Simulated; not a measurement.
Born–Oppenheimer molecular dynamics of C$_{3}$H$_{3}$F$_{2}$N (9 atoms, charge 0, multiplicity 1). It starts at the highest image of a converged band. Of that band: Neighbouring images differ by up to 1.9 eV, so the band resolves the path poorly. A vibrational analysis at the climbing image gives one clearly imaginary mode, 1448i cm⁻¹: a first-order saddle point.

All numbers below come from RKS PBE0-D4/STO-3G.

* ensemble: NVE (velocity Verlet)
* time step: 0.5 fs
* steps asked: 200
* starting velocities drawn for: 300 K
* seed: 8569

First frame:

```xyz
9
Properties=species:S:1:pos:R:3
N 0.205 -1.501 1.012
C 0.934 -0.430 -0.087
C 0.196 0.562 -0.482
C -0.412 1.622 -1.002
F -0.491 2.852 -0.401
F -1.068 1.639 -2.205
H -0.246 -2.321 0.547
H -0.387 -1.121 1.791
H 1.358 -1.347 0.811
```

Q: How far do the bonds stretch over the last three quarters of this one trajectory? (Pairs bonded in most of those frames.)

A: 
```
 bond  mean (Å)  spread (Å)  shortest  longest
N1–C2     1.477       0.070      1.37     1.60
N1–H7     1.056       0.027      0.99     1.12
N1–H8     1.057       0.019      1.02     1.10
C2–C3     1.325       0.048      1.22     1.46
C3–C4     1.322       0.040      1.25     1.39
C4–F5     1.374       0.038      1.31     1.45
C4–F6     1.378       0.049      1.31     1.47
```

Mean temperature of the second half: 2295 K. The conserved energy stayed within 4.5 meV per atom of its start (net change 0.31 meV per atom), so there is no drift, though single steps change it by up to 46 meV in the whole system, a sign of fast motions only just resolved. The system heated up, since it started high on the potential surface and ran downhill. A run of 0.1 ps of so small a system gives no equilibrium averages. The orbitals stay closed-shell, which can raise the energy where a bond breaks towards radicals; this wasn't checked here. Limits of this set-up: minimal basis.

The run took 5.8 min on 1 thread of Arm Neoverse V1, on a shared host, peak memory 0.093 GiB.
